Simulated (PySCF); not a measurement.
Molecule: `FCC(F)(F)Cl`, C2H2ClF3.

Molfile (atoms numbered from 1):
```
C2H2ClF3
     RDKit          3D

  8  7  0  0  0  0  0  0  0  0999 V2000
   -1.5734   -0.6913   -0.5597 F   0  0  0  0  0  0  0  0  0  0  0  0
   -0.7525    0.2262    0.0149 C   0  0  0  0  0  0  0  0  0  0  0  0
    0.6811   -0.2632   -0.0569 C   0  0  0  0  0  0  0  0  0  0  0  0
    0.8253   -1.4196    0.5872 F   0  0  0  0  0  0  0  0  0  0  0  0
    1.0603   -0.4507   -1.3197 F   0  0  0  0  0  0  0  0  0  0  0  0
    1.7397    0.9563    0.6955 Cl  0  0  0  0  0  0  0  0  0  0  0  0
   -1.0209    0.3694    1.0732 H   0  0  0  0  0  0  0  0  0  0  0  0
   -0.8214    1.1872   -0.5181 H   0  0  0  0  0  0  0  0  0  0  0  0
  1  2  1  0
  2  3  1  0
  3  4  1  0
  3  5  1  0
  3  6  1  0
  2  7  1  0
  2  8  1  0
M  END
```

Spin–spin couplings on one PBE0-D3(BJ)/def2-SVP geometry, PySCF, gas phase, non-relativistic, equivalent pairs averaged; isotopes ¹³C, ¹⁹F, ¹H; basis pcJ-1.

Question: How do the couplings (Hz) change with the functional? Times are CPU seconds on shared hosts with different chips, so compare them loosely.

Answer: 
```tsv
functional	functions	¹J(C3,F4)	¹J(C2,H7)	¹J(F1,C2)	¹J(C2,C3)	²J(F4,F5)	²J(F1,H7)	²J(F1,C3)	core-s
HF	186	-233.3	196.6	-155.6	96.8	285.1	66.3	35.6	23
LDA	186	-389.9	123.7	-274.0	43.5	-12.9	37.8	5.7	12
PBE	186	-401.7	148.1	-287.5	55.6	10.3	48.2	13.7	22
KT2	186	-407.1	157.7	-286.8	45.2	-26.9	48.6	9.2	24
B3LYP	186	-372.1	162.4	-264.3	63.0	75.5	53.8	18.9	45
PBE0	186	-363.8	153.7	-258.7	61.2	86.5	52.4	19.9	35
B97-2	186	-359.0	147.0	-251.2	60.2	64.8	46.0	15.4	33
BHandHLYP	186	-322.0	174.9	-225.9	73.1	161.0	60.4	26.8	24
CAM-B3LYP	186	-354.1	159.9	-247.6	62.9	95.8	52.9	19.4	30
```

Hardware for the timed runs behind this: one thread of various Arm Neoverse processors. The machines were shared with other jobs.
